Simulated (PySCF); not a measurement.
# doublet C2HF+ at 6 levels

We compute a comparison of 6 runs (UB3LYP/STO-6G, UM06-2X/STO-6G, UPBE/STO-6G, UPBE0/STO-6G, UMP2/STO-6G, UCISD/STO-6G) of doublet C2HF+. 

The calculation is run with PySCF 2.14.0.

9 further runs of the same task are left out: 2 that didn't finish, 7 set aside as unsound or not needed.

### Step 1. The system as given

C2HF+ has 4 atoms, charge +1, and is taken as a doublet. As SMILES of the parent species, `C#CF`. The shape is that of a PBE0-D4/def2-TZVP optimisation. That shape belongs to the parent species and isn't relaxed for this state.

Bond lengths: C1–C2 1.192 Å, C2–F3 1.270 Å, C1–H4 1.063 Å. Angles: C1–C2–F3 180.0°, C2–C1–H4 180.0°.

### Step 2. A single-point energy at UB3LYP/STO-6G (run 1)

calc.py

```python
from pyscf import gto, dft

molecule = gto.M(
    atom='''
C     -0.682248     0.856254    -0.548436
C      0.573097    -0.719683     0.460734
F      1.909757    -2.398081     1.535025
H     -1.800588     2.261511    -1.447322
''',
    max_memory=1860,
    charge=1,
    basis='sto-6g',
    spin=1,
    verbose=3,
    unit='bohr',
)

myscf = dft.UKS(molecule, xc='b3lyp')
myscf.grids.level = 5
myscf.conv_tol = 1e-10
myscf.kernel()
if not myscf.converged:
    myscf = myscf.newton().run(myscf.mo_coeff, myscf.mo_occ)

e_final = myscf.e_tot
print('Final energy', e_final)
```

The run is started by

```sh
$ OMP_NUM_THREADS=1 python calc.py
```

Standard output:

```text
converged SCF energy = -175.46012278848  <S^2> = 0.7528491  2S+1 = 2.0028471
Final energy -175.4601227884801
```

Wall time 4.8 s (1 thread of Arm Neoverse V1, shared host); peak memory 0.19 GiB.

### Step 3. The energy at UM06-2X/STO-6G (run 2)

input.py

```python
from pyscf import gto, dft

system = gto.M(
    atom='''
C     -0.682248     0.856254    -0.548436
C      0.573097    -0.719683     0.460734
F      1.909757    -2.398081     1.535025
H     -1.800588     2.261511    -1.447322
''',
    spin=1,
    basis='sto-6g',
    charge=1,
    verbose=3,
    max_memory=1860,
    unit='bohr',
)

mf = dft.UKS(system, xc='m06-2x')
mf.grids.level = 5
mf.conv_tol = 1e-10
mf.kernel()
if not mf.converged:
    mf = mf.newton().run(mf.mo_coeff, mf.mo_occ)

etot = mf.e_tot
print('E = %.10f Eh' % etot)
```

The run is started by

```sh
$ OMP_NUM_THREADS=1 python input.py
```

Standard output:

```text
converged SCF energy = -175.409781497504  <S^2> = 0.75679306  2S+1 = 2.0067816
E = -175.4097814975 Eh
```

It took 6.6 s on 1 thread of Arm Neoverse V1, shared host; peak memory 0.2 GiB.

Runs 3 to 5 aren't shown in full; the table further down has their settings and results.

### Step 4. The energy at UCISD/STO-6G (run 6)

input.py

```python
from pyscf import gto, scf, ci

molecule = gto.Mole()
molecule.atom = [
    ('C', (-0.361030, 0.453110, -0.290220)),
    ('C', (0.303270, -0.380840, 0.243810)),
    ('F', (1.010600, -1.269010, 0.812300)),
    ('H', (-0.952830, 1.196740, -0.765890)),
]
molecule.basis = 'sto-6g'
molecule.max_memory = 1860
molecule.spin = 1
molecule.charge = 1
molecule.verbose = 4
molecule.build()

myscf = scf.UHF(molecule)
myscf.conv_tol = 1e-10
myscf.kernel()
if not myscf.converged:
    myscf = myscf.newton().run(myscf.mo_coeff, myscf.mo_occ)

cisd = ci.CISD(myscf, frozen=3)
cisd.kernel()
etot = cisd.e_tot
print('Final energy', etot)
```

The run is started by

```sh
$ OMP_NUM_THREADS=1 python input.py
```

Standard output:

```text
PySCF version 2.14.0

[... 38 lines left out ...]
WARN: beta  nocc = 10  HOMO -0.219133595188504 >= LUMO -0.219133584232279
[... 66 lines left out ...]
converged SCF energy = -174.651315571892  <S^2> = 0.77591471  2S+1 = 2.025749
[... 1 line left out ...]
******** <class 'pyscf.ci.ucisd.UCISD'> ********
CISD nocc = (np.int64(8), np.int64(7)), nmo = (13, 13)
frozen orbitals 3
max_cycle = 50
direct = 0
conv_tol = 1e-09
max_cycle = 50
max_space = 12
lindep = 0
nroots = 1
Init t2, MP2 energy = -0.138024940014875
UCISD converged
E(UCISD) = -174.809676053286  E_corr = -0.1583604813944919
Final energy -174.809676053286
```

It took 0.93 s on 1 thread of Arm Neoverse V1, shared host; peak memory 0.1 GiB.

### Step 5. The series

| run | level | integration grid | frozen core orbitals | energy (Eh) | HOMO energy (eV) | LUMO energy (eV) | ⟨S²⟩ | wall time |
| --- | --- | --- | --- | --- | --- | --- | --- | --- |
| 1 | UB3LYP/STO-6G | 5 | – | -175.460123 | -16.35 | -13.87 | 0.753 | 4.8 s |
| 2 | UM06-2X/STO-6G | 5 | – | -175.409781 | -17.97 | -12.39 | 0.757 | 6.6 s |
| 3 | UPBE/STO-6G | 5 | – | -175.282292 | -15.09 | -14.81 | 0.752 | 4.2 s |
| 4 | UPBE0/STO-6G | 5 | – | -175.297799 | -16.63 | -13.58 | 0.754 | 4.2 s |
| 5 | UMP2/STO-6G | – | 3 | -174.789341 | -19.99 | -8.31 | 0.776 | 0.93 s |
| 6 | UCISD/STO-6G | – | 3 | -174.809676 | -19.99 | -8.31 | 0.776 | 0.93 s |

### Step 6. Outcome

```
                                                         quantity          value
                                              run 6: total energy  -174.80968 Eh
run 6: HOMO energy (Hartree–Fock orbitals) (highest over α and β)      -19.99 eV
 run 6: LUMO energy (Hartree–Fock orbitals) (lowest over α and β)       -8.31 eV
               run 6: correlation energy (3 core orbitals frozen)     -158.4 mEh
                         run 6: ⟨S²⟩ of the reference determinant          0.776
```

What this shows: Totals of different functionals can't be ranked against each other. In runs 1, 2, 3, 4, 5, 6 the basis is minimal, so the values are rough. All runs together took 22 s, the longest 6.6 s.
